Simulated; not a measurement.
in.yaml

```yaml
crystal:
  periodic: [false, false, false]
  atoms:
    - {symbol: N, position_ang: [0.000000, 0.000000, 0.000000]}
    - {symbol: As, position_ang: [0.000000, 0.000000, 4.305000]}
basis:
  gaussian: {orbitals: 6-31G}
magnetization: {spin_polarized: true, initial_magnetization: 0}
correlation: {method: mp2, electrons: valence}
```

```sh
$ dft run in.yaml --threads 1 --pin off --events-out ev --progress --plain --max-ram 2393MiB
```

Roughly how long does this take on 1 thread of INTEL XEON PLATINUM 8581C, shared host, and how much host memory?

2.1 s wall and 0.23 GiB.

```
383 factors; integrals over basis functions are off by at most 6.1e-4 eV
mean field evaluation 1: about -62188.3495 eV, gradient 6.3e1 eV
mean field evaluation 2: about -62188.3500 eV, gradient 6.3e1 eV
mean field evaluation 4: about -62162.7030 eV, gradient 9.2e1 eV
mean field evaluation 8: about -62246.7114 eV, gradient 2.8e1 eV
mean field evaluation 16: about -62254.7502 eV, gradient 2.2e-1 eV
mean field evaluation 32: about -62256.2160 eV, gradient 5.0e0 eV
mean field evaluation 64: about -62256.9715 eV, gradient 2.1e0 eV
mean field evaluation 96: about -62266.3075 eV, gradient 3.3e-4 eV
mean field evaluation 128: about -62260.9876 eV, gradient 9.6e0 eV
mean field evaluation 160: about -62261.9151 eV, gradient 8.2e-1 eV
mean field evaluation 192: about -62252.7038 eV, gradient 1.5e1 eV
mean field -62266.30754986 eV, -2288.2445968384 hartree, gradient 7.9e-6 eV, S^2 3.003093; 6 other end points of the search recorded, 0 dependent functions left out
10 core orbitals not correlated: weight in the atoms' cores, before any rotation towards them, 1.000 or more for the frozen orbitals, at most 0.000 for the correlated occupied ones
reference -62266.30754986 eV, -2288.2445968384 hartree; 10, 10 occupied and 18, 18 virtual orbitals, 383 factors
second order -5.11778880 eV of doubles, -0.00000000 eV of singles
Total energy: -62271.42533867 eV, -2288.4326721079 hartree
```

Hardware used: one thread of Intel Xeon Platinum 8581C. The machine was shared, and the program was a development build.
